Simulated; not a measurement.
LiH (rock salt, Fm-3m), the unnamed program at the PBE level (PAW), all energies at zero smearing, with the estimated change up to a 700 eV cutoff added, with one set of potentials and settings (totals compare only within such a set). Cell of 2 atoms (1 Li, 1 H): -221.393 eV.

```json
[
 {"element": "Li", "reference phase": "Fm-3m, 1 atoms in the cell", "E (eV/atom)": "-204.6902"},
 {"element": "H", "reference phase": "Cmce, 4 atoms in the cell", "E (eV/atom)": "-15.8838"}
]
```

Formation energy per atom, worked out: (-221.393 − 1×(-204.6902) − 1×(-15.8838))/2 = -0.410 eV/atom (-40 kJ per mol of atoms), at 0 K, without zero-point energy or fitted corrections.

Measured, for comparison: ΔH_f (eV/atom) -0.47 [room temperature; 298 K; as given in McBride, Gordon, Reno, NASA TM-4513 (1993)] against -0.41. The calculation is for a static lattice.

The PBE relaxation kept the symmetry of its start. The references are the lowest solids computed at this level, not always the standard phases (solids in place of the gases).

Potentials: the later of the program's two PAW sets.
